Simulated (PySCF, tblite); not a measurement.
## A complex of aluminium trifluoride and hydrogen cyanide

A gas-phase complex of aluminium trifluoride and hydrogen cyanide; neutral, singlet. The structure comes from a short search (6 tight-binding starts) and was relaxed by PBE0-D3(BJ)/def2-SVPD; another way of binding may lie lower. Frequencies by PBE0-D3(BJ)/def2-SVPD show no clear imaginary mode.

Parts: 1 = aluminium trifluoride ([F][Al]([F])[F]), atoms 1–4; 2 = hydrogen cyanide (C#N), atoms 5–7.

```xyz
7

F    -1.396    0.337   -0.364
Al    0.233    0.006   -0.558
F     1.324    1.120    0.049
F     0.698   -1.601   -0.557
C     0.548    0.608   -3.640
N     0.430    0.397   -2.521
H     0.664    0.808   -4.695
```
(Å; atoms numbered from 1)

Contacts between parts, classed by geometry: Al2···N6 2.011 Å (bond).

The parts are joined by the bond Al2–N6, so these are energies of forming such bonds; deforming the relaxed parts to their shape in the adduct costs 5.9 kcal/mol, which the interaction energies leave out.

Interaction energies are complex less parts, with the parts frozen as they stand in it; counterpoise-corrected, in kcal/mol (PySCF).

Problem. How strongly do the parts interact, level by level?

Solution. 
| level | interaction | superposition error removed |
| --- | --- | --- |
| wB97M-D3(BJ)/def2-TZVPD | -31.68 | -0.40 |
| PBE0-D3(BJ)/def2-TZVPD | -33.20 | -0.42 |
| RI-MP2/def2-TZVPD | -31.68 | -1.43 |

Problem. What holds them together? Decompose the wB97M-D3(BJ)/def2-TZVPD energy: frozen parts, their antisymmetrised product, then relaxation.

Solution. electrostatic -42.6, Pauli repulsion +40.3, orbital relaxation -28.4, dispersion correction -1.4 kcal/mol, which sum to the value before the counterpoise correction; the Pauli term holds the exchange-correlation of the frozen density too. Of the attraction, 59 % is electrostatic, 39 % is orbital relaxation, 2 % is dispersion correction.

The parts were also relaxed and run alone, at the levels used for the complex: shieldings by PBE0/pcSseg-2; core levels by delta-SCF with SCAN, pcX-2 on the ionised atom and pcseg-1 elsewhere, spin-free X2C (2p3/2 is the spin-free 2p value less a third of a first-order spin-orbit splitting).

Values alone: shielding of Al2 (ppm): 507.0; shielding of N6 (ppm): -49.0; F1 1s core level (eV): 693.00; Al2 2p3/2 core level (eV): 83.71; N6 1s core level (eV): 406.66.

Problem. How do these values change when the complex forms?

Solution. 
```
                 property   alone  in the complex  change
   shielding of Al2 (ppm)   507.0           522.8   +15.8
    shielding of N6 (ppm)   -49.0            24.6   +73.6
    F1 1s core level (eV)  693.00          691.36   -1.65
Al2 2p3/2 core level (eV)   83.71           81.59   -2.12
    N6 1s core level (eV)  406.66          408.98   +2.32
```

The core-hole state of N6 is spin-contaminated (⟨S²⟩ 0.83 against 0.75 for a pure doublet), so that value and differences from it are less sure.

Problem. What are the binding energy from relaxed parts (wB97M-D3(BJ)/def2-TZVPD), and ΔH and ΔG of association at 298.15 K and 1 atm?

Solution. -25.76 kcal/mol, -24.19 with zero-point energy; ΔH -24.5 and ΔG -14.9 kcal/mol, from harmonic vibrations by PBE0-D3(BJ)/def2-SVPD with low modes damped.
